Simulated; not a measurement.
Consider the hydrogenolysis of a C–N bond: `COC(N)(F)F` + H₂ → `COC(F)F` + NH₃.

Program: an electronic-structure code. Geometries: PBE0-D4/def2-TZVP. ΔE: electronic, gas phase. CBS: MP2 limit from def2 TZ/QZ plus the TZ coupled-cluster correction, frozen cores. This one scheme is used for every species. Functionals use def2-TZVPP. One conformer a species, not always the lowest.

CCSD(T)/CBS gives -40.8 kJ/mol.

Problem. Another level gave -43.5 kJ/mol. Which?
A. CCSD/def2-TZVPP
B. ωB97M-V/def2-TZVPP
C. MP2/def2-TZVPP
D. HF/def2-TZVPP

Solution. A. CCSD/def2-TZVPP -43.5, ωB97M-V -34.6, HF/def2-TZVPP -51.3, MP2/def2-TZVPP -39.0 kJ/mol.

Largest T1 diagnostic among the species: 0.011.

The D4 term adds +7.6 kJ/mol with B3LYP and +4.1 kJ/mol with PBE0; it sums over pairs of atoms, weighted by their polarisabilities, and B3LYP, whose exchange is more repulsive, gets the larger term. In def2-TZVPP, CCSD(T) changes the Hartree–Fock value by +11.6 kJ/mol (the triples alone add +3.8 kJ/mol) and MP2 changes it by +12.2 kJ/mol.

B3LYP here is the variant with VWN-RPA as its local correlation; programs differ in this.

CCSD(T)/CBS has its own doubt, a few kJ/mol and more with outer-core shells, so smaller differences from it don't rank the levels.

Wall-clock times of runs on species here (2 to 11 atoms): B97M-V/def2-TZVPP single point (3 runs), 0.15 to 6.5 s each on 2 threads; PBE0-D4/def2-TZVP relaxation (4 runs), 0.15 to 26 s each on 2 to 4 threads, plus one NVIDIA H100 GPU for one of the runs. They ran on AMD EPYC 7R13 or Intel Xeon Platinum 8259CL (where recorded). Some hosts and some GPUs were shared, and the program was a development build.
